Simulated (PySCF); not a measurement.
Gas-phase reaction: 2 H3SiCCH + 4 CH3 = 2 vinylsilane + C4H8 (1-butene)

Energies from PySCF (xtb for GFN2), thermal terms from the rigid-rotor harmonic-oscillator model, ideal gas at 1 bar. S°(298 K) at PBE0/def2-TZVP differs from the NASA 1993 table for C4H8 (1-butene) (-15 J/mol/K); whether the harmonic model or the table's entry is off was not settled. † marks an energy on the PBE0/def2-TZVP geometry and frequencies; other levels use their own. MP2 freezes the core. Open shells (unrestricted): CH3 (multiplicity 2); the rest are closed-shell singlets. GFN2 has no spin-polarisation term. MP2 isn't extrapolated to the basis-set limit; its ΔH°(298 K) is -872.4 kJ in def2-SVP and -864.6 kJ in def2-TZVPP. The harmonic model lacks anharmonicity and excited electronic states, which grow with temperature; levels with a mode under 35 cm⁻¹ are left out. Internal rotation in vinylsilane, C4H8 (1-butene) is treated as a harmonic vibration of one conformer, which makes the entropy rough.

| level | ΔE electronic, kJ | ΔH°(298 K), kJ | ΔS°(298 K), J/K | ΔG°(1800 K), kJ |
|---|---|---|---|---|
| GFN2-xTB | -1210 | -1141 | -444 | -317 |
| MP2/def2-TZVPP† | -935 | -865 | -449 | -33 |
| PBE/def2-TZVP† | -953 | -883 | -449 | -51 |
| r2SCAN/def2-TZVP† | -886 | -816 | -449 | 16 |
| LDA/def2-TZVP† | -1165 | -1095 | -449 | -263 |
| ωB97M-V/def2-TZVP† | -958 | -888 | -449 | -56 |
ΔH° is lowest at GFN2-xTB and highest at r2SCAN/def2-TZVP†. No reference value is set beside these.
